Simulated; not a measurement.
We consider rhombohedral A7 Sb, described by PBEsol+SOC (plane waves, PAW).

Numerical settings: plane-wave cutoff 520 eV, 12×12×12 k mesh, Fermi–Dirac smearing 0.1 eV, perturbation theory, PAW data made under PBE.

Computed at the level's own relaxed cell.

```
Sb
1.0
    2.16147     1.24793     3.69089
   -2.16147     1.24793     3.69089
    0.00000    -2.49585     3.69089
Sb
2
Direct
  0.76428   0.76428   0.76428
  0.23572   0.23572   0.23572
```

Harmonic phonon frequencies (cm⁻¹; i marks an imaginary mode):

```tsv
q point	frequencies
Γ	(withheld)
T	(withheld)
L	(withheld)
F	42 47 58 114 122 132
```

Question: Fill in the missing entries.

Answer: 
- Γ, frequencies: 0 0 0 90 90 135
- T, frequencies: 65 65 86 144 144 160
- L, frequencies: 75 89 90 138 140 151

No imaginary mode appears at these points.

Note: the cell comes from a level without a dispersion term, which matters for the spacing of layers, chains or molecules.
